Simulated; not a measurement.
The input, for the program:

```yaml
crystal:
  periodic: [false, false, false]
  atoms:
    - {symbol: Ge, position_ang: [0.000000, -0.033717, 0.000000]}
    - {symbol: H, position_ang: [0.000000, 1.214968, -0.902238]}
    - {symbol: H, position_ang: [0.000000, 1.214968, 0.902238]}
basis:
  gaussian: {orbitals: cc-pVDZ}
magnetization: {spin_polarized: false, initial_magnetization: 2}
correlation: {method: sc_nevpt2, electrons: outside_noble_gas, active_space: {window: {electrons: 6, orbitals: 6}, shells: [{species: Ge, l: s, shell: 4}, {species: Ge, l: p, shell: 4}, {species: H, l: s, shell: 1}]}}
```

```sh
$ dft run in.yaml --threads 1 --pin off --events-out ev --progress --plain --max-ram 2393MiB
```

The program prints:

```
721 factors; integrals over basis functions are off by at most 1.2e-7 eV
mean field evaluation 1: about -56500.4282 eV, gradient 7.5e0 eV
mean field evaluation 2: about -56500.4443 eV, gradient 7.5e0 eV
mean field evaluation 4: about -56501.0579 eV, gradient 1.0e0 eV
mean field evaluation 8: about -56501.0749 eV, gradient 2.0e-3 eV
mean field evaluation 16: about -56499.5721 eV, gradient 7.2e-6 eV
mean field evaluation 32: about -56499.5721 eV, gradient 3.0e-2 eV
mean field -56501.07489647 eV, -2076.3762046413 hartree, gradient 2.2e-6 eV, S^2 2.000000; 3 other end points of the search recorded, 0 dependent functions left out
reference -56501.07489647 eV, -2076.3762046413 hartree; 18, 16 occupied and 19, 21 virtual orbitals, 721 factors
state -56502.11146547 eV, -2076.4142978493 hartree
state -56502.11146547 eV, -2076.4142978493 hartree; corrected -56503.28593019 eV, -2076.4574586318 hartree
Total energy: -56503.28593019 eV, -2076.4574586318 hartree
Checks for a lower state left out: starts, orbital_swaps
```

Natural occupations: 1.9746 1.9530 1.0080 1.0000 0.0404 0.0240.

For the same geometry and basis full CI lies 486.6 meV lower.

Ran on 1 thread of Intel Xeon Platinum 8488C, shared host: 0.99 s wall, 0.11 GiB peak host memory.
